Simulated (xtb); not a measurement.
**C3H3OS+ (SMILES c1cs[cH+]o1) at GFN1-xTB**

Aim: the vertical singlet–triplet gap of C3H3OS+ at GFN1-xTB, from 2 runs. 

The results are computed with xtb 6.7.1.

2 further runs of the same task are left out: 2 set aside as unsound or not needed.

### Step 1. The system as given

The species is C3H3OS+ (8 atoms), meant as a singlet with charge +1. SMILES: `c1cs[cH+]o1`. The coordinates come from a GFN2-xTB relaxation.

Bond lengths: C1–C2 1.355 Å, C2–S3 1.720 Å, S3–C4 1.682 Å, C1–O5 1.332 Å, C4–O5 1.291 Å, C1–H6 1.078 Å, C2–H7 1.073 Å, C4–H8 1.080 Å. Some angles: C1–C2–S3 109.9°, C2–C1–O5 113.6°, C2–S3–C4 89.1°, S3–C4–O5 114.2°, C1–O5–C4 113.3°, C1–C2–H7 127.7°, S3–C2–H7 122.4°, C2–C1–H6 129.1°, O5–C1–H6 117.3°, S3–C4–H8 126.5°.

### Step 2. Energy and gradient at GFN1-xTB

geom.xyz reads:

```xyz
8

C     -0.31866     0.78014     0.51290
C      0.97890     0.40004     0.42281
S      1.10962    -1.00354    -0.56308
C     -0.55842    -0.97616    -0.77475
O     -1.15323    -0.00556    -0.16480
H     -0.74787     1.61208     1.04694
H      1.83275     0.86684     0.87518
H     -1.14309    -1.67385    -1.35521
```

The run is started by

```bash
$ xtb geom.xyz --gfn 1 -c 1 --grad > out.txt
```

Standard output (excerpt; [...] marks lines left out):

```text
* xtb version 6.7.1
[...]
          :  # basis functions                  32          :
[...]
          :  # electrons                        26          :
[...]
          :  Hamiltonian                  GFN1-xTB          :
[...]
          :  net charge                          1          :
          :  unpaired electrons                  0          :
[...]
   *** convergence criteria satisfied after 11 iterations ***
[...]
         ::                     SUMMARY                     ::
         :::::::::::::::::::::::::::::::::::::::::::::::::::::
         :: total energy             -15.843824396456 Eh    ::
         :: gradient norm              0.019874959391 Eh/a0 ::
         :: HOMO-LUMO gap              3.676741352205 eV    ::
         ::.................................................::
         :: SCC energy               -16.005278668452 Eh    ::
         :: -> electrostatic           0.151850782677 Eh    ::
         :: repulsion energy           0.164201775767 Eh    ::
         :: dispersion energy         -0.002747503771 Eh    ::
         :: halogen bond corr.         0.000000000000 Eh    ::
         :: add. restraining           0.000000000000 Eh    ::
         :: total charge               1.000000000000 e     ::
         :::::::::::::::::::::::::::::::::::::::::::::::::::::
[...]
        13        2.0000           -0.6953273             -18.9208 (HOMO)
        14                         -0.5602095             -15.2441 (LUMO)
[...]
     #   Z sym  total        # sym  WBO       # sym  WBO       # sym  WBO
 ---------------------------------------------------------------------------
     1   6 C    3.852 --     2 C    1.664     5 O    1.074     6 H    0.946
                             4 C    0.119
     2   6 C    3.935 --     1 C    1.664     3 S    1.182     7 H    0.958
     3  16 S    2.714 --     4 C    1.392     2 C    1.182
     4   6 C    3.849 --     3 S    1.392     5 O    1.279     8 H    0.943
                             1 C    0.119
     5   8 O    2.479 --     4 C    1.279     1 C    1.074
     6   1 H    0.982 --     1 C    0.946
     7   1 H    0.978 --     2 C    0.958
     8   1 H    0.978 --     4 C    0.943
 ---------------------------------------------------------------------------
[...]
          | TOTAL ENERGY              -15.843824396456 Eh   |
          | GRADIENT NORM               0.019874959391 Eh/α |
          | HOMO-LUMO GAP               3.676741352205 eV   |
           -------------------------------------------------
[...]
```

Standard error:

```text
normal termination of xtb
```

It took 0.043 s on 1 thread of Intel Xeon Platinum 8488C (Sapphire Rapids), shared host.

### Step 3. The triplet, same level

.CHRG reads:

```
1
```

.UHF reads:

```
2
```

input.xyz reads:

```xyz
8
C3H3OS
C     -0.31866     0.78014     0.51290
C      0.97890     0.40004     0.42281
S      1.10962    -1.00354    -0.56308
C     -0.55842    -0.97616    -0.77475
O     -1.15323    -0.00556    -0.16480
H     -0.74787     1.61208     1.04694
H      1.83275     0.86684     0.87518
H     -1.14309    -1.67385    -1.35521
```

The run is started by

```bash
$ xtb input.xyz --grad --gfn 1 > out.txt
```

Standard output (excerpt; [...] marks lines left out):

```text
* xtb version 6.7.1
[...]
          :  # basis functions                  32          :
[...]
          :  # electrons                        26          :
[...]
          :  Hamiltonian                  GFN1-xTB          :
[...]
          :  net charge                          1          :
          :  unpaired electrons                  2          :
[...]
   *** convergence criteria satisfied after 12 iterations ***
[...]
         ::                     SUMMARY                     ::
         :::::::::::::::::::::::::::::::::::::::::::::::::::::
         :: total energy             -15.694688076538 Eh    ::
         :: gradient norm              0.139186156771 Eh/a0 ::
         :: HOMO-LUMO gap              0.946359667587 eV    ::
         ::.................................................::
         :: SCC energy               -15.856142348535 Eh    ::
         :: -> electrostatic           0.155561172449 Eh    ::
         :: repulsion energy           0.164201775767 Eh    ::
         :: dispersion energy         -0.002747503771 Eh    ::
         :: halogen bond corr.         0.000000000000 Eh    ::
         :: add. restraining           0.000000000000 Eh    ::
         :: total charge               1.000000000000 e     ::
         :::::::::::::::::::::::::::::::::::::::::::::::::::::
[...]
        14        1.0000           -0.5420455             -14.7498 (HOMO)
        15                         -0.5072674             -13.8034 (LUMO)
[...]
          | TOTAL ENERGY              -15.694688076538 Eh   |
          | GRADIENT NORM               0.139186156771 Eh/α |
          | HOMO-LUMO GAP               0.946359667587 eV   |
           -------------------------------------------------
[...]
```

Standard error:

```text
normal termination of xtb
```

It took 0.043 s on 1 thread of Intel Xeon Platinum 8488C (Sapphire Rapids), shared host.

### Step 4. What came out

At GFN1-xTB:

```
                                        quantity         value
                           singlet: total energy  -15.84382 Eh
                            singlet: HOMO energy     -18.92 eV
                            singlet: LUMO energy     -15.24 eV
                          singlet: HOMO–LUMO gap       3.68 eV
                      singlet: dispersion energy  -7.21 kJ/mol
               singlet: largest force on an atom    0.609 eV/Å
                           triplet: total energy  -15.69469 Eh
            triplet: HOMO energy (partly filled)     -14.75 eV
                            triplet: LUMO energy     -13.80 eV
                      triplet: dispersion energy  -7.21 kJ/mol
               triplet: largest force on an atom    3.896 eV/Å
vertical energy of the triplet above the singlet      4.058 eV
```

**Reading.** The method runs without spin polarisation, so open shells lack the exchange term that lowers high spin: such gaps come out too high and can have the wrong sign. The largest force (singlet) is 0.61 eV/Å: the shape isn't a stationary point for this species at this level. At this shape the triplet lies 4.06 eV (392 kJ/mol) above the singlet. Mulliken charges (triplet) run from -0.27 on O5 to +0.35 on C1.
